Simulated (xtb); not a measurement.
xtb input:

```bash
xtb mol.xyz --gfn 1 --sp --chrg 0 --uhf 1
```
mol.xyz:
```
7

C      0.04331652     0.08857560    -0.05016834
O      0.28420037     1.16326135    -0.56413326
O     -1.17571396    -0.20940703     0.47575220
H     -1.73368907     0.57233750     0.34585940
C      0.98613656    -0.99360220     0.07293969
H      0.70810696    -1.92539382     0.54158403
H      1.98097231    -0.84761866    -0.31702305
```

Problem. Which total energy does the run end on?

Solution. -15.17615 Eh (GFN1-xTB).
